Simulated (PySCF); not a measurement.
Cost against size for one kind of job: TDDFT CAM-B3LYP/def2-SVPD, vertical, gas phase, core orbitals frozen in the response in PySCF; work: 10 singlets by full TDDFT, 4 Tamm–Dancoff triplets, polarisability, ΔSCF ions. Hardware: one thread of an Arm Neoverse V1 (shared host). The host was shared with other jobs, so the times are rough.

```csv
species (SMILES),atoms,electrons,basis functions,SCF cycles,wall time
[Li][Na],2,14,30,8,1.4 s
FC(F)(F)C[S-],8,58,152,12,36 s
CS[BH2-][PH3+],12,50,155,12,?
CCO[Si@H](P)[AsH2],16,92,229,11,6.0 min
C=CSc1ccccc1,17,72,251,12,3.2 min
CC[O+](CC)[Al-]([Cl])([Cl])[Cl],19,106,288,12,?
```

Estimate the withheld figures.

`CS[BH2-][PH3+]`: 38 s; `CC[O+](CC)[Al-]([Cl])([Cl])[Cl]`: 14 min.

With all rows, how does the wall time grow with the number of basis functions N?

A straight line through log(time) against log(N) has slope 2.6 between N = 30 and 288, and the rows scatter about it by a factor of about 2.1 (standard error of the fit). This is a fit to these rows, whose iteration counts differ, not the method's formal scaling.

Which species took longest, and how many times the shortest run?

`CC[O+](CC)[Al-]([Cl])([Cl])[Cl]`, at 14 min: about 600 times the shortest (1.4 s).
